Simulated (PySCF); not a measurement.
# Checking a proposed structure

A compound C₃H₃F₃ gives the data below (simulated from a calculation) and was assigned the structure `C=C(F)C(F)F`.

¹³C{¹H} NMR (computed): δ 163.2 (CH, dt, J = 342.6, 9.6 Hz), 115.2 (CH, td, J = 28.2, 2.1 Hz), 115.2 (CH, td, J = 291.9, 15.3 Hz).

¹H NMR (300 MHz, computed): δ 7.04 (td, J = 60.8, 8.7 Hz, 1H), 6.99 (dd, J = 87.0, 6.0 Hz, 1H), 5.45 (m, 1H).

- GFN2-xTB structure
- NMR shieldings at PBE0/pcSseg-1/GIAO
- B3LYP/pcJ-1 coupling constants
- code: PySCF
- gas phase, one conformer, non-relativistic Hamiltonian, equivalent nuclei averaged

Referencing at the same level of theory: TMS for ¹H (σref 31.72), ¹³C (σref 186.93).

Question: Compare with the shifts computed for the proposed structure, pairing carbons in order of shift.

Answer: Mapped SMILES: `[CH2:1]=[C:2]([F:3])[CH:4]([F:5])[F:6]` (H(Xn): hydrogen on atom n).

```csv
atom,computed for proposal,given list,difference
C2,173.9,163.2,+10.7
C4,117.6,115.2,+2.4
C1,103.0,115.2,-12.2
```

The rms difference is 9.5 ppm and the largest -12.2 ppm at C1 (terminal =CH2 carbon). The carbon types in order of shift don't match either: C, CH, CH2 for the proposal against CH, CH, CH in the data. The proposal doesn't fit.

Question: Which isomer fits?

Answer: SMILES F/C=C\C(F)F.

Carbon types of the structure: 3 × CH, which accounts for all hydrogens. δC 163.2, 115.2: alkene CH; as expected for a trigonal carbon in a double bond. δC 115.2: allylic sp3 CH bonded to 2 F; 2 electronegative neighbours deshield it. δH 7.04: hydrogen on an allylic sp3 CH bonded to 2 F; its carbon carries F, an electronegative neighbour. δH 6.99, 5.45: hydrogen on an alkene CH; a vinylic proton, deshielded by the sp2 carbon and the C=C anisotropy.

Other isomers checked: C=CC(F)(F)F (rms 20.7 ppm).

This is the structure that produced the data.

Common functionals overestimate the size of one-bond C–F couplings by tens of Hz; these are unscaled. Splittings below 1 Hz are ignored in the labels, and close J values are merged. Unscaled 3J(H,H) at this level run about 10 % above measured values. Shifts are as computed. Against solution values, carbons near 30 ppm lie about +3 ppm off and those near 130 ppm about +5 ppm. Of 1211 compounds with measured shifts, 218 miss one by over three times the rms of a fit or turn the order of signals round; such compounds aren't used in these exercises. Couplings across =CH–CH2 type bonds come from one rotamer and its mirror image, and can be 1–2 Hz further off. Only one conformer was computed, so three-bond couplings in flexible chains and rings are approximate.

Wall time of the runs with 9 atoms in the input: PBE0/pcSseg-1 NMR shielding (3 runs), 7.9 to 45 s each; B3LYP/pcJ-1 indirect spin-spin coupling, 2.2 min. They ran on one thread of Arm Neoverse N1 or Intel Xeon at 2.5 GHz (where recorded). Each time covers all that its run computed. Some hosts were shared with other jobs, which can slow a run.
